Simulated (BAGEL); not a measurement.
# C4H6O (SMILES C1=CCOC1): PBE0/def2-SVP (density fitting with cc-pvqz-jkfit)

Aim: the energy change on altering one bond length of C4H6O at PBE0/def2-SVP (density fitting with cc-pvqz-jkfit), from 2 runs. 

The calculation is run with BAGEL 1.2.2.

1 further run of the same task is left out (set aside as unsound or not needed).

## Step 1: The system as given

The species is C4H6O (11 atoms), meant as a singlet with charge 0. SMILES: `C1=CCOC1`. The shape is that of a PBE0-D4/def2-TZVP optimisation. This is one conformer, not always the lowest.

Bond lengths: C1–C2 1.323 Å, C2–C3 1.492 Å, C3–O4 1.417 Å, C1–C5 1.492 Å, O4–C5 1.417 Å, C1–H6 1.082 Å, C2–H7 1.082 Å, C3–H8 1.099 Å, C3–H9 1.099 Å, C5–H10 1.099 Å, C5–H11 1.099 Å. Some angles: C1–C2–C3 109.7°, C2–C1–C5 109.7°, C2–C3–O4 105.2°, C3–O4–C5 110.4°, C1–C5–O4 105.2°, C1–C2–H7 126.8°, C3–C2–H7 123.6°, C2–C1–H6 126.8°, C5–C1–H6 123.6°, C2–C3–H8 112.3°.

## Step 2: A single-point energy at PBE0/def2-SVP (density fitting with cc-pvqz-jkfit)

Input file job.json:

```json
{ "bagel": [

{
  "title": "molecule",
  "basis": "svp",
  "df_basis": "cc-pvqz-jkfit",
  "angstrom": true,
  "geometry": [
    { "atom": "C", "xyz": [      -0.692190,       0.810220,      -0.313300 ] },
    { "atom": "C", "xyz": [      -0.773390,       0.087710,       0.792420 ] },
    { "atom": "C", "xyz": [       0.350430,      -0.893240,       0.834580 ] },
    { "atom": "O", "xyz": [       1.088760,      -0.662530,      -0.352970 ] },
    { "atom": "C", "xyz": [       0.493210,       0.377260,      -1.109790 ] },
    { "atom": "H", "xyz": [      -1.364890,       1.599520,      -0.622030 ] },
    { "atom": "H", "xyz": [      -1.525560,       0.169840,       1.565930 ] },
    { "atom": "H", "xyz": [      -0.004480,      -1.933580,       0.858000 ] },
    { "atom": "H", "xyz": [       0.998480,      -0.749030,       1.710800 ] },
    { "atom": "H", "xyz": [       1.216560,       1.191520,      -1.259010 ] },
    { "atom": "H", "xyz": [       0.213070,       0.002290,      -2.104640 ] }
  ]
},

{
  "title": "ks",
  "xc_func": "pbe0"
},

{
  "title": "print",
  "file": "orbitals.molden",
  "orbitals": true
}

]}
```

Launch:

```
$ BAGEL_NUM_THREADS=1 BAGEL job.json > job.out
```

The log of the run:

```text
* using 1 threads per process

  ===============================================================
  ===============================================================

  *** Geometry ***

  { "atom" : "C", "xyz" : [     -1.308050,      1.531094,     -0.592051 ] },
  { "atom" : "C", "xyz" : [     -1.461495,      0.165748,      1.497457 ] },
  { "atom" : "C", "xyz" : [      0.662217,     -1.687979,      1.577128 ] },
  { "atom" : "O", "xyz" : [      2.057458,     -1.252000,     -0.667017 ] },
  { "atom" : "C", "xyz" : [      0.932032,      0.712918,     -2.097199 ] },
  { "atom" : "H", "xyz" : [     -2.579268,      3.022655,     -1.175466 ] },
  { "atom" : "H", "xyz" : [     -2.882891,      0.320951,      2.959179 ] },
  { "atom" : "H", "xyz" : [     -0.008466,     -3.653937,      1.621385 ] },
  { "atom" : "H", "xyz" : [      1.886854,     -1.415462,      3.232943 ] },
  { "atom" : "H", "xyz" : [      2.298965,      2.251646,     -2.379184 ] },
  { "atom" : "H", "xyz" : [      0.402644,      0.004327,     -3.977193 ] },

  Number of auxiliary basis functions:      836

  Since a DF basis is specified, we compute 2- and 3-index integrals:
    o Being stored without compression. Storage requirement is 0.067 GB

  Number of basis functions:      100
  Number of electrons      :       38

    * METHOD: MOLECULE                             0.88

  *** Kohn-Sham DFT ***

    * Removing 22806 points whose weight is below 1.00e-10
    * Grid points: 141160

  === Nuclear Repulsion ===
   175.0594184960

       - DIIS with orbital gradients will be used.

  === KS iteration (pbe0 / svp) ===
      0       -196.51578652          0.14997029           0.62
      1       -186.40985108          0.15228588           0.60
      2       -186.60532836          0.20844067           0.63
      3       -223.86054602          0.09857922           0.62
      4       -229.26290836          0.04850802           0.60
      5       -230.50168499          0.02212444           0.61
      6       -230.66350191          0.01320471           0.60
      7       -230.77607347          0.00223549           0.60
      8       -230.77844745          0.00133756           0.61
      9       -230.77949815          0.00018846           0.61
     10       -230.77951736          0.00002949           0.61
     11       -230.77951760          0.00002128           0.60
     12       -230.77951787          0.00000497           0.60
     13       -230.77951789          0.00000059           0.62
     14       -230.77951789          0.00000028           0.62
     15       -230.77951789          0.00000007           0.61
     16       -230.77951789          0.00000004           0.61
     17       -230.77951789          0.00000001           0.60
    * SCF iteration converged.

    * Permanent dipole moment:
           (    0.540586,    -0.328252,    -0.174800) a.u.

    * METHOD: KS                                  11.94

    * METHOD: PRINT                                0.02

  ===============================================================
```

It took 13 s on 1 thread of Arm Neoverse V1, shared host; peak memory 0.65 GiB.

## Step 3: The distorted shape, same level

Input file calc.json:

```json
{ "bagel" : [

{
  "title" : "molecule",
  "basis" : "svp",
  "df_basis" : "cc-pvqz-jkfit",
  "angstrom" : true,
  "geometry" : [
    { "atom" : "C", "xyz" : [      -0.514733,       1.330396,      -0.325010 ] },
    { "atom" : "C", "xyz" : [      -0.595933,       0.607886,       0.780710 ] },
    { "atom" : "C", "xyz" : [       0.527887,      -0.373064,       0.822870 ] },
    { "atom" : "O", "xyz" : [       1.266217,      -0.142354,      -0.364680 ] },
    { "atom" : "C", "xyz" : [       0.670667,       0.897436,      -1.121500 ] },
    { "atom" : "H", "xyz" : [      -1.187433,       2.119696,      -0.633740 ] },
    { "atom" : "H", "xyz" : [      -1.348103,       0.690016,       1.554220 ] },
    { "atom" : "H", "xyz" : [      -0.004480,      -1.933580,       0.858000 ] },
    { "atom" : "H", "xyz" : [       1.175937,      -0.228854,       1.699090 ] },
    { "atom" : "H", "xyz" : [       1.394017,       1.711696,      -1.270720 ] },
    { "atom" : "H", "xyz" : [       0.390527,       0.522466,      -2.116350 ] }
  ]
},

{ "title" : "ks", "xc_func" : "pbe0" },

{ "title" : "print", "file" : "orbitals.molden", "orbitals" : true }

]}
```

Launch:

```
$ BAGEL_NUM_THREADS=1 BAGEL calc.json > calc.out
```

The log of the run:

```text
* using 1 threads per process

  ===============================================================
  ===============================================================

  *** Geometry ***

  { "atom" : "C", "xyz" : [     -0.972704,      2.514084,     -0.614180 ] },
  { "atom" : "C", "xyz" : [     -1.126150,      1.148738,      1.475328 ] },
  { "atom" : "C", "xyz" : [      0.997562,     -0.704989,      1.554999 ] },
  { "atom" : "O", "xyz" : [      2.392803,     -0.269010,     -0.689145 ] },
  { "atom" : "C", "xyz" : [      1.267377,      1.695908,     -2.119328 ] },
  { "atom" : "H", "xyz" : [     -2.243923,      4.005645,     -1.197595 ] },
  { "atom" : "H", "xyz" : [     -2.547545,      1.303941,      2.937050 ] },
  { "atom" : "H", "xyz" : [     -0.008466,     -3.653937,      1.621385 ] },
  { "atom" : "H", "xyz" : [      2.222199,     -0.432471,      3.210815 ] },
  { "atom" : "H", "xyz" : [      2.634310,      3.234637,     -2.401313 ] },
  { "atom" : "H", "xyz" : [      0.737989,      0.987318,     -3.999322 ] },

  Number of auxiliary basis functions:      836

  Since a DF basis is specified, we compute 2- and 3-index integrals:
    o Being stored without compression. Storage requirement is 0.067 GB

  Number of basis functions:      100
  Number of electrons      :       38

    * METHOD: MOLECULE                             0.89

  *** Kohn-Sham DFT ***

    * Removing 22189 points whose weight is below 1.00e-10
    * Grid points: 141777

  === Nuclear Repulsion ===
   173.0968713445

       - DIIS with orbital gradients will be used.

  === KS iteration (pbe0 / svp) ===
      0       -196.41121500          0.14923875           0.64
      1       -185.70195634          0.14752340           0.62
      2       -184.16645086          0.20822681           0.60
      3       -221.74904042          0.10725029           0.61
      4       -228.84425548          0.05225648           0.61
      5       -230.16648535          0.02906887           0.61
      6       -230.48970354          0.01835068           0.62
      7       -230.68685219          0.00638714           0.61
      8       -230.70231258          0.00410808           0.60
      9       -230.71234337          0.00057596           0.60
     10       -230.71253302          0.00018604           0.62
     11       -230.71254964          0.00007837           0.62
     12       -230.71255403          0.00002955           0.61
     13       -230.71255454          0.00000516           0.62
     14       -230.71255456          0.00000329           0.62
     15       -230.71255456          0.00000172           0.62
     16       -230.71255456          0.00000029           0.61
     17       -230.71255456          0.00000020           0.61
     18       -230.71255456          0.00000003           0.60
     19       -230.71255456          0.00000001           0.62
    * SCF iteration converged.

    * Permanent dipole moment:
           (    0.437957,    -0.743906,    -0.030706) a.u.

    * METHOD: KS                                  13.31

    * METHOD: PRINT                                0.02

  ===============================================================
```

Wall time 14 s (1 thread of Arm Neoverse V1, shared host); peak memory 0.65 GiB.

## Step 4: Summary of results

Level: PBE0/def2-SVP (density fitting with cc-pvqz-jkfit).

```
                                                         quantity          value
                                        first shape: total energy  -230.77952 Eh
                                       first shape: dipole moment         1.67 D
                                         first shape: HOMO energy       -6.63 eV
                                         first shape: LUMO energy        0.46 eV
                                       first shape: HOMO–LUMO gap        7.09 eV
                                    distorted shape: total energy  -230.71255 Eh
                                   distorted shape: dipole moment         2.20 D
                                     distorted shape: HOMO energy       -6.58 eV
                                     distorted shape: LUMO energy       -0.43 eV
                                   distorted shape: HOMO–LUMO gap        6.16 eV
energy change with the C3–H8 bond stretched from 1.099 to 1.649 Å       1.822 eV
```

**Reading.** With the C3–H8 bond stretched from 1.099 to 1.649 Å the energy rises by 1.82 eV (42 kcal/mol). The first shape isn't relaxed at this level, so the change isn't measured from a minimum.
